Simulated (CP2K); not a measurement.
# [SiH3]+ (SMILES [SiH3+]) at PBE0/TZV2P-MOLOPT-PBE0-GTH (core potential)

Aim: the vertical ionisation energy of [SiH3]+ at PBE0/TZV2P-MOLOPT-PBE0-GTH (core potential), from 2 runs. 

Program for the calculation: CP2K 2026.2.

4 further runs of the same task are left out: 3 that didn't finish, 1 set aside as unsound or not needed.

## 1. The molecule

The species is [SiH3]+ (4 atoms), meant as a singlet with charge +1. SMILES: `[SiH3+]`. The shape is that of a PBE0-D4/def2-TZVP optimisation.

Bond lengths: Si1–H2 1.472 Å, Si1–H3 1.472 Å, Si1–H4 1.472 Å. Angles: H2–Si1–H3 120.0°, H2–Si1–H4 120.0°, H3–Si1–H4 120.0°.

## 2. A single-point energy at PBE0/TZV2P-MOLOPT-PBE0-GTH (core potential)

Contents of qs.inp:

```
&GLOBAL
  PROJECT qs
  RUN_TYPE ENERGY
  PRINT_LEVEL MEDIUM
&END GLOBAL

&FORCE_EVAL
  METHOD QUICKSTEP
  &DFT
    BASIS_SET_FILE_NAME BASIS_MOLOPT_UZH
    BASIS_SET_FILE_NAME BASIS_ADMM_UZH
    POTENTIAL_FILE_NAME POTENTIAL_UZH
    CHARGE 1
    MULTIPLICITY 1
    &QS
      METHOD GPW
      EPS_DEFAULT 1.0E-10
    &END QS
    # plane-wave cutoff in Ry
    &MGRID
      CUTOFF 400
      REL_CUTOFF 50
      NGRIDS 4
    &END MGRID
    # isolated system
    &POISSON
      PERIODIC NONE
      POISSON_SOLVER MULTIPOLE
    &END POISSON
    &SCF
      SCF_GUESS ATOMIC
      EPS_SCF 1.0E-06
      MAX_SCF 100
      ADDED_MOS 10
      &DIAGONALIZATION
        ALGORITHM STANDARD
      &END DIAGONALIZATION
      &MIXING
        METHOD DIRECT_P_MIXING
        ALPHA 0.4
      &END MIXING
    &END SCF
    &XC
      &XC_FUNCTIONAL
        &PBE
          SCALE_X 0.75
          SCALE_C 1.0
        &END PBE
      &END XC_FUNCTIONAL
      &HF
        FRACTION 0.25
        &SCREENING
          EPS_SCHWARZ 1.0E-09
          SCREEN_ON_INITIAL_P F
        &END SCREENING
        &INTERACTION_POTENTIAL
          POTENTIAL_TYPE COULOMB
        &END INTERACTION_POTENTIAL
        &MEMORY
          MAX_MEMORY 1050
        &END MEMORY
      &END HF
    &END XC
    &AUXILIARY_DENSITY_MATRIX_METHOD
      ADMM_TYPE ADMMS
      EXCH_CORRECTION_FUNC PBEX
    &END AUXILIARY_DENSITY_MATRIX_METHOD
    &PRINT
      &MOMENTS
        PERIODIC F
        REFERENCE COM
        MAX_MOMENT 1
      &END MOMENTS
      &MO ON
        ENERGIES T
        OCCUPATION_NUMBERS T
        NDIGITS 6
        &EACH
          QS_SCF 0
        &END EACH
        ADD_LAST NUMERIC
      &END MO
      &HIRSHFELD OFF
      &END HIRSHFELD
    &END PRINT
  &END DFT
  &SUBSYS
    &CELL
      ABC [angstrom] 8.3 9.3 9.2
      PERIODIC NONE
    &END CELL
    &COORD
      UNIT bohr
      Si     0.0000000     0.0000000     0.0000000
      H      1.2980529     1.2763210     2.1032652
      H     -0.2237436    -2.7726062    -0.0187083
      H     -1.0743093     1.4960962    -2.0845569
    &END COORD
    &TOPOLOGY
      &CENTER_COORDINATES
      &END CENTER_COORDINATES
    &END TOPOLOGY
    &KIND Si
      BASIS_SET ORB TZV2P-MOLOPT-PBE0-GTH-q4
      BASIS_SET AUX_FIT admm-tzp-q4
      POTENTIAL GTH-PBE0-q4
    &END KIND
    &KIND H
      BASIS_SET ORB TZV2P-MOLOPT-PBE0-GTH-q1
      BASIS_SET AUX_FIT admm-tzp-q1
      POTENTIAL GTH-PBE0-q1
    &END KIND
  &END SUBSYS
&END FORCE_EVAL
```

Launch:

```sh
$ OMP_NUM_THREADS=1 cp2k.psmp -i qs.inp -o qs.out
```

The log of the run, shortened:

```text
CP2K| version string:                                       CP2K version 2026.2
[...]
 GLOBAL| Method name                                                        CP2K
[...]
 GLOBAL| Run type                                                         ENERGY
[...]
 DFT| Spin restricted Kohn-Sham (RKS) calculation                            RKS
 DFT| Multiplicity                                                             1
[...]
 DFT| Charge                                                                   1
[...]
 FUNCTIONAL| PBE:
 QS| Method:                                                                 GPW
[...]
 QS| Density cutoff [a.u.]:                                                200.0
[...]
 QS| Relative density cutoff [a.u.]:                                        25.0
[...]
                             - Atoms:                                          4
[...]
                             - Spherical basis functions:                     71
[...]
 Number of electrons:                                                          6
[...]
     1 P_Mix/Diag. 0.40E+00    1.9     1.22410936        -4.6521138915 -4.65E+00
[...]
    13 DIIS/Diag.  0.54E-06    1.7     0.00000032        -5.3353841103 -4.05E-12
  *** SCF run converged in    13 steps ***
[...]
  Overlap energy of the core charge distribution:               0.00000005523595
  Self energy of the core charge distribution:                -14.34111451023150
  Core Hamiltonian energy:                                      3.32140884662963
  Hartree energy:                                               7.63306104376163
  Exchange-correlation energy:                                 -1.49566997508141
  Hartree-Fock Exchange energy:                                -0.45306957061712
  Total energy:                                                -5.33538411030283
[...]
                     Mulliken Population Analysis
 #  Atom  Element  Kind  Atomic population                           Net charge
       1     Si       1          3.183356                              0.816644
       2     H        2          0.938933                              0.061067
       3     H        2          0.938785                              0.061215
       4     H        2          0.938926                              0.061074
 # Total charge                              6.000000                  1.000000
[...]
  Dipole moment [Debye]
    X=  0.6053343E-03 Y=  0.4307336E-03 Z=  0.1140220E-02  Total=      0.0013609
 ENERGY| Total FORCE_EVAL ( QS ) energy [hartree]             -5.335384110302825
[...]
```

It took 23 s on 1 thread of Arm Neoverse V1, shared host; peak memory 0.73 GiB.

## 3. Doublet [SiH3]2+, same level

Contents of molecule.xyz:

```xyz
4

Si     0.000000     0.000000     0.000000
H      0.686900     0.675400     1.113000
H     -0.118400    -1.467200    -0.009900
H     -0.568500     0.791700    -1.103100
```

Contents of qs.inp:

```
&GLOBAL
  PROJECT_NAME qs
  RUN_TYPE ENERGY
  PRINT_LEVEL MEDIUM
&END GLOBAL
&FORCE_EVAL
  METHOD QS
  &DFT
    BASIS_SET_FILE_NAME BASIS_MOLOPT_UZH
    BASIS_SET_FILE_NAME BASIS_ADMM_UZH
    POTENTIAL_FILE_NAME POTENTIAL_UZH
    CHARGE 2
    MULTIPLICITY 2
    UNRESTRICTED_KOHN_SHAM T
    &QS
      METHOD GPW
      EPS_DEFAULT 1.0E-10
    &END QS
    ! plane-wave cutoff in Ry
    &MGRID
      CUTOFF 400
      REL_CUTOFF 50
      NGRIDS 4
    &END MGRID
    ! isolated system
    &POISSON
      PERIODIC NONE
      POISSON_SOLVER MULTIPOLE
    &END POISSON
    ! self-consistent field
    &SCF
      SCF_GUESS ATOMIC
      EPS_SCF 1.0E-06
      MAX_SCF 40
      &OT
        MINIMIZER DIIS
        PRECONDITIONER FULL_ALL
      &END OT
      &OUTER_SCF
        EPS_SCF 1.0E-06
        MAX_SCF 8
      &END OUTER_SCF
    &END SCF
    ! functional
    &XC
      &XC_FUNCTIONAL
        &PBE
          SCALE_X 0.75
          SCALE_C 1.0
        &END PBE
      &END XC_FUNCTIONAL
      &HF
        FRACTION 0.25
        &SCREENING
          EPS_SCHWARZ 1.0E-09
        &END SCREENING
        &MEMORY
          MAX_MEMORY 1050
        &END MEMORY
      &END HF
    &END XC
    &AUXILIARY_DENSITY_MATRIX_METHOD
      ADMM_TYPE ADMMS
      EXCH_CORRECTION_FUNC PBEX
    &END AUXILIARY_DENSITY_MATRIX_METHOD
    ! extra output
    &PRINT
      &MOMENTS
        PERIODIC F
        REFERENCE COM
        MAX_MOMENT 1
      &END MOMENTS
      &MO_CUBES
        NLUMO 1
        NHOMO -1
        WRITE_CUBE F
      &END MO_CUBES
      &HIRSHFELD OFF
      &END HIRSHFELD
    &END PRINT
  &END DFT
  &SUBSYS
    &CELL
      ABC 8.3 9.3 9.2
      PERIODIC NONE
    &END CELL
    &TOPOLOGY
      COORD_FILE_NAME molecule.xyz
      COORD_FILE_FORMAT XYZ
      &CENTER_COORDINATES
      &END CENTER_COORDINATES
    &END TOPOLOGY
    &KIND Si
      BASIS_SET ORB TZV2P-MOLOPT-PBE0-GTH-q4
      BASIS_SET AUX_FIT admm-tzp-q4
      POTENTIAL GTH-PBE0-q4
    &END KIND
    &KIND H
      BASIS_SET ORB TZV2P-MOLOPT-PBE0-GTH-q1
      BASIS_SET AUX_FIT admm-tzp-q1
      POTENTIAL GTH-PBE0-q1
    &END KIND
  &END SUBSYS
&END FORCE_EVAL
```

Launch:

```sh
$ OMP_NUM_THREADS=1 cp2k.psmp -i qs.inp -o qs.out
```

The log of the run, shortened:

```text
CP2K| version string:                                       CP2K version 2026.2
[...]
 GLOBAL| Method name                                                        CP2K
[...]
 GLOBAL| Run type                                                         ENERGY
[...]
 DFT| Spin unrestricted (spin-polarized) Kohn-Sham calculation               UKS
 DFT| Multiplicity                                                             2
[...]
 DFT| Charge                                                                   2
[...]
 FUNCTIONAL| PBE:
 QS| Method:                                                                 GPW
[...]
 QS| Density cutoff [a.u.]:                                                200.0
[...]
 QS| Relative density cutoff [a.u.]:                                        25.0
[...]
                             - Atoms:                                          4
[...]
                             - Spherical basis functions:                     71
[...]
 Number of electrons:                                                          3
[...]
     1 OT DIIS     0.15E+00    4.4     0.09916665        -3.9297623399 -3.93E+00
[...]
    27 OT DIIS     0.15E+00    4.2     0.00000054        -4.5751250284 -6.88E-10
  *** SCF run converged in    27 steps ***
[...]
  Overlap energy of the core charge distribution:               0.00000005523596
  Self energy of the core charge distribution:                -14.34111451023150
  Core Hamiltonian energy:                                      2.99217646771099
  Hartree energy:                                               8.39134869863797
  Exchange-correlation energy:                                 -1.24325891216945
  Hartree-Fock Exchange energy:                                -0.37427682762459
  Total energy:                                                -4.57512502844062
[...]
  Dipole moment [Debye]
    X= -0.4709824E+00 Y=  0.5855875E+00 Z= -0.8993794E+00  Total=      1.1720155
[...]
 HOMO - LUMO gap [eV] :    1.924201
 ENERGY| Total FORCE_EVAL ( QS ) energy [hartree]             -4.575125028440621
[...]
```

Wall time 2 min (1 thread of Arm Neoverse V1, shared host); peak memory 0.97 GiB.

## 4. Outcome

At PBE0/TZV2P-MOLOPT-PBE0-GTH (core potential):

```
                                            quantity        value
                       singlet [SiH3]+: total energy  -5.33538 Eh
                        singlet [SiH3]+: HOMO energy    -17.69 eV
                        singlet [SiH3]+: LUMO energy    -10.23 eV
                      singlet [SiH3]+: HOMO–LUMO gap      7.46 eV
                      doublet [SiH3]2+: total energy  -4.57513 Eh
doublet [SiH3]2+: HOMO energy (highest over α and β)    -25.46 eV
 doublet [SiH3]2+: LUMO energy (lowest over α and β)    -23.54 eV
                              doublet [SiH3]2+: ⟨S²⟩        0.761
vertical ionisation energy (to the doublet dication)    20.688 eV
```

In words: Removing an electron at fixed nuclei costs 20.69 eV (477 kcal/mol). −ε(HOMO) before ionisation, 17.69 eV, is 3.00 eV below this ionisation energy.
